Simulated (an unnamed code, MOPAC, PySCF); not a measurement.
Gas-phase reaction in SMILES: CC(C)CCO -> [CH2]C(C)C + [CH2]O (CH3O) (the C-C bond breaks)

Quantity: bond dissociation energy (enthalpy at 298 K), in kcal/mol. Terms: spin-orbit terms left out; no dispersion term unless named; UHF or UKS for open shells; frozen cores in correlated levels; 6-31G* and kin with 6d, 5d where marked; 6-311+G** with 5d; LANL2DZ all-electron up to Ne; non-relativistic. Ab initio and DFT rows: single points at B3LYP-D3(BJ) geometries (unnamed code), with unscaled harmonic terms from B3LYP/6-31G* (unnamed code) at its own minima. Semi-empirical rows: MOPAC heats of formation at their own minima for 298 K.

```json
[
 {"level": "AM1", "program": "MOPAC", "bond dissociation energy (enthalpy at 298 K) (kcal/mol)": "57.1"},
 {"level": "PBE/STO-3G", "program": "unnamed code", "bond dissociation energy (enthalpy at 298 K) (kcal/mol)": "99.5"},
 {"level": "B3LYP/STO-3G", "program": "unnamed code", "bond dissociation energy (enthalpy at 298 K) (kcal/mol)": "95.9"},
 {"level": "B3LYP/6-31G*", "program": "unnamed code", "bond dissociation energy (enthalpy at 298 K) (kcal/mol)": "79.9"},
 {"level": "M06-2X/6-31G* (5d)", "program": "PySCF", "bond dissociation energy (enthalpy at 298 K) (kcal/mol)": "89.7"},
 {"level": "M06-2X/6-311+G**", "program": "PySCF", "bond dissociation energy (enthalpy at 298 K) (kcal/mol)": "85.5"},
 {"level": "MP2/LANL2DZ", "program": "unnamed code", "bond dissociation energy (enthalpy at 298 K) (kcal/mol)": "79.2"},
 {"level": "wB97X-V/def2-TZVPD", "program": "unnamed code", "bond dissociation energy (enthalpy at 298 K) (kcal/mol)": "85.1"},
 {"level": "B2PLYP-D3(BJ)/def2-TZVPD", "program": "unnamed code + dftd3", "bond dissociation energy (enthalpy at 298 K) (kcal/mol)": "81.9"}
]
```

No value to compare with is used here. The 7 habitual levels span 57.1 (AM1) to 99.5 kcal/mol (PBE/STO-3G); wB97X-V/def2-TZVPD gives 85.1.

The levels are drawn from those run, B3LYP/6-31G* more often than the rest, none by its result; left out are runs that failed, that the program found above a lower state of the same kind, or whose <S^2> lies over 0.5 above the pure value.
